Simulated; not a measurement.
Reaction: C2H4O (acetaldehyde, SMILES CC=O) + H+ → C2H5O+ (SMILES CC=[OH+])
Each species at its own B3LYP-D3(BJ)/def2-TZVP minimum, one conformer.

Total energies in hartree. Radicals and triplets start from unrestricted determinants; spin-orbit coupling is neglected. Cores are frozen in correlated methods. No relativity.

```tsv
species	HF/cc-pVTZ	CCSD(T)/cc-pVTZ	HF/cc-pVQZ	CCSD(T)/cc-pVQZ	CCSD(T)/cc-pVDZ	CCSDT(Q)/cc-pVDZ
1: C2H4O (SMILES CC=O)	-152.97485	-153.58619	-152.98627	-153.63326	-153.42847	-153.43043
2: C2H5O+ (SMILES CC=[OH+])	-153.29091	-153.89325	-153.30182	-153.93851	-153.73775	-153.73955
```

Task: Work out the proton affinity (enthalpy at 298 K, B3LYP-D3(BJ) rigid-rotor harmonic-oscillator terms), positive where energy is released in kJ/mol: take Hartree-Fock from cc-pVQZ, extrapolate the CCSD(T) correlation energy as X^-3 (X = 3, 4), and add CCSDT(Q) - CCSD(T) in cc-pVDZ. The further terms named in the bracket sum to -0.01073 hartree. 1 hartree = 2625.5 kJ/mol.

Result: 
Species 1: correlation (64·(-0.64699) - 27·(-0.61134))/37 = -0.67300; step -0.00196; E1 = -152.98627 + (-0.67300) + (-0.00196) = -153.66123
H+ has no electrons: E = 0
Species 2: correlation (64·(-0.63669) - 27·(-0.60234))/37 = -0.66176; step -0.00180; E2 = -153.30182 + (-0.66176) + (-0.00180) = -153.96538
+1·E1 -1·E2 -0.01073 = 0.29342 hartree = 770.4 kJ/mol.
